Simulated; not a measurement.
Ideal-gas functions of `C=C=C=S` at 800 K and 1 bar, from a frequency run at PBE0-D4/def2-TZVP.

Molar mass 70.12 g/mol, point group C2v (symmetry number 2), electronic degeneracy 1, moments of inertia 1.729, 197.711, 199.44 u Å². Harmonic wavenumbers (cm⁻¹, unscaled): 168, 197, 375, 563, 712, 977, 1040, 1381, 1542, 2139, 3108, 3184.

Use S(trans) = R[1.5 ln M + 2.5 ln T − 1.1517]; rotational temperatures θ = 24.2544 K / I; S(rot) = R[ln(√π/σ · √(T³/θAθBθC)) + 1.5]; for each mode x = 1.438777 ν̃/T, S = R[x/(eˣ − 1) − ln(1 − e⁻ˣ)] and H = RT x/(eˣ − 1); 1 cm⁻¹ = 0.0119627 kJ/mol; R = 8.31446 J/(mol·K).

By hand: the entropy, in J/(mol·K).

Translation 182.4. Rotation: θ = 14.028, 0.1227, 0.1216 K, giving 101.3. Vibration, mode by mode: 18.30, 16.99, 11.75, 8.56, 6.80, 4.62, 4.22, 2.60, 2.07, 0.88, 0.21, 0.18, in all 77.2. Electronic 0.0. Sum 360.9 J/(mol·K).

By hand: H − E and G − E in kJ/mol, counted from the electronic energy.

Zero-point energy ½ × 15386 × 0.0119627 = 92.0; thermal vibration 31.3; translation, rotation and pV give 4 RT = 26.6. H − E = 149.9 kJ/mol, and G − E = 149.9 − 800 × 360.9/1000 = -138.8 kJ/mol.

Vibration gives 21 % of the entropy.

Wall times of runs on this molecule (6 atoms): PBE0-D4/def2-TZVP relaxation, 13 s; PBE0-D4/def2-TZVP vibrational analysis, 55 s. They ran on 2 threads of Arm Neoverse V1. The hosts were shared, and the program was a development build.
